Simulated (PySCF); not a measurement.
Level of theory: PySCF with PBE-D3(BJ)/def2-TZVP // PBE0-D3(BJ)/def2-TZVP. Isolated molecules, 0 K electronic values unless said otherwise. One relaxed conformer stands for a flexible species; it need not be the lowest. 

Reference species (SMILES): `C=C=C` (neutral, multiplicity 1).

```
Property                  Value
----------------------  -------
S1 oscillator strength    0.000
HOMO–LUMO gap           5.85 eV
```

Changed species: `CCC=C=C` (X = ethyl; the reference has X = H).

What does the change do to the S1 oscillator strength and HOMO–LUMO gap?

the S1 oscillator strength is nearly the same; the HOMO–LUMO gap drops by 0.41 eV, to 5.44 eV.
